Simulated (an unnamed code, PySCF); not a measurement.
Wanted: the gas-phase enthalpy of formation of C=CCC(C)(C)C [4,4-dimethylpent-1-ene] at 298 K. Reaction (SMILES): C=CCC(C)(C)C [4,4-dimethylpent-1-ene] + 5 C (CH4) → C=C (C2H4) + 5 CC (C2H6); bond separation energy.

Structures are relaxed separately at B3LYP-D3(BJ)/def2-TZVP in the unnamed code, one conformer each, not searched for the lowest. Cores are frozen in the correlated levels unless marked. Open shells are spin-unrestricted. No spin-orbit coupling. No relativistic terms. CBS(X,Y): correlation extrapolated as X^-3; Hartree-Fock from the larger set. [CCSD(T)-MP2]/basis is that difference in the basis named. Thermal terms are rigid-rotor harmonic-oscillator values from B3LYP-D3(BJ) frequencies (PySCF) at 298.15 K and 1 atm. 1 Eh = 627.5095 kcal/mol. PBE is always shown; the other two functionals were drawn at random. The atomisation route leaves out scalar relativity and anharmonic zero-point terms, the atoms' spin-orbit terms, and in the frozen-core level the core correlation. Atomic data: G2/97 table in ASE.

Tabulated enthalpies of formation of the partners: C (CH4) -17.8 kcal/mol, ATcT 1.112; C=C (C2H4) 12.6 kcal/mol, ATcT 1.112; CC (C2H6) -20.0 kcal/mol, ATcT 1.112. G2/97 and CRC values are older and not checked against later work.

| level | computed ΔH of the reaction (kcal/mol) | ΔHf by atomisation and measured atoms (kcal/mol) |
|---|---|---|
| PBE/def2-TZVPD (unnamed code) | 13.6 | -40.8 |
| r2SCAN-D4/def2-TZVPD (unnamed code + dftd4) | 19.7 | -18.1 |
| PBE0-D4/def2-TZVPD (unnamed code + dftd4) | 17.5 | -29.9 |
| RI-MP2/CBS(cc-pVTZ,cc-pVQZ)+[CCSD(T)-MP2]/cc-pVTZ (unnamed code) | 20.0 | -16.8 |

Task: Derive ΔHf from the reaction at each level, and compare how far the levels part by the two routes.

Result: 
The partners sum to 1.6 kcal/mol (products minus other reactants), so ΔHf = (1.6 - ΔH):
- PBE/def2-TZVPD: -12.0; errors +7.5 by the reaction, -21.3 by atomisation
- r2SCAN-D4/def2-TZVPD: -18.1; errors +1.4 by the reaction, +1.4 by atomisation
- PBE0-D4/def2-TZVPD: -15.9; errors +3.6 by the reaction, -10.4 by atomisation
- RI-MP2/CBS(cc-pVTZ,cc-pVQZ)+[CCSD(T)-MP2]/cc-pVTZ: -18.4; errors +1.1 by the reaction, +2.7 by atomisation
All levels span 6.4 kcal/mol by the reaction and 24.0 by atomisation; without PBE they span 2.5 and 13.1. The errors are against the measured -19.5 kcal/mol (CRC Handbook).
